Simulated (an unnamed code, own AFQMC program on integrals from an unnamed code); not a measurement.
## Where AFQMC and coupled cluster stand for C₃H₈Mg, singlet

```yaml
atoms:
  - { symbol: C, position_ang: [-1.3488, 1.5968, 0.7897] }
  - { symbol: C, position_ang: [-0.7213, 0.2604, 1.1974] }
  - { symbol: Mg, position_ang: [0.5300, -0.6825, -0.2260] }
  - { symbol: C, position_ang: [1.7745, -1.6260, -1.6307] }
  - { symbol: H, position_ang: [-1.9844, 1.5034, -0.1076] }
  - { symbol: H, position_ang: [-1.9893, 2.0312, 1.5793] }
  - { symbol: H, position_ang: [-0.5883, 2.3607, 0.5533] }
  - { symbol: H, position_ang: [-0.1386, 0.3951, 2.1289] }
  - { symbol: H, position_ang: [-1.5208, -0.4536, 1.4743] }
  - { symbol: H, position_ang: [2.4740, -0.9189, -2.1106] }
  - { symbol: H, position_ang: [1.1991, -2.1034, -2.4432] }
  - { symbol: H, position_ang: [2.3908, -2.4183, -1.1706] }
```

Basis def2-TZVP. Only valence electrons are correlated. Integrals, coupled cluster, full CI and functionals: unnamed code; the random walks run on the same integrals in our own AFQMC program. The CISD trial takes its coefficients from CCSD amplitudes. Released means that phaseless walkers are propagated on without the constraint, phases kept. Error bars are statistical, one sigma.

Determinant: RHF, the one that the program's search chose, which needn't be the lowest solution. The geometry is a PBE0/def2-SVP stationary point of this or a neighbouring charge and spin state.

No full CI on the walks' own integrals is used here. The released AFQMC energy serves as the reference, which it does only where one determinant dominates, the energy is flat over the last release times and near the phaseless one (40 meV or 2 meV an electron, half that with transition metals). On small molecules, where full CI could be run and the noise was under 10 meV, such values lay within 10 meV of it in 19 cases of 20, a flattering rate, since the rule was set on those same cases; what remains of the bias isn't in the error bar.

Cautions: the released value is read at 0.99 1/Eh, later times being too noisy (meV from the phaseless value at times in 1/Eh: -16 ± 10 at 0.24, -31 ± 12 at 0.51, -27 ± 8 at 0.99, -11 ± 25 at 1.50).

The T1 diagnostic is 0.0097. The weight of the determinant in the CISD state is 0.802 and the size of the correlated space is 22 electrons in 165 orbitals.

| level | correlation energy (eV) |
| --- | --- |
| MP2 | -15.3223 |
| CCSD | -16.6193 |
| CCSD(T) | -17.2294 |

(1) Estimate where phaseless AFQMC with a CISD trial lies against CCSD(T) on the same integrals.

(1) 1.79 ± 0.40 mEh below CCSD(T).

Reference: AFQMC with the constraint released, correlation energy -17.305 ± 0.008 eV.

```
        level  E − E(reference) (mEh)  share of correlation (%)
      CCSD(T)             2.78 ± 0.29                     99.56
ph-AFQMC/CISD             0.99 ± 0.49                     99.84
```

Released energies are given only where the last usable release times agree within the noise; a slower fall can still hide under it.

Wall-clock times with 12 atoms in the input: CCSD(T)/def2-TZVP in the unnamed code, 7.5 s on one NVIDIA H100 GPU, with one thread of AMD EPYC 7R13 (Zen 3). The hosts and some GPUs were shared with other jobs. The unnamed code was a development build.
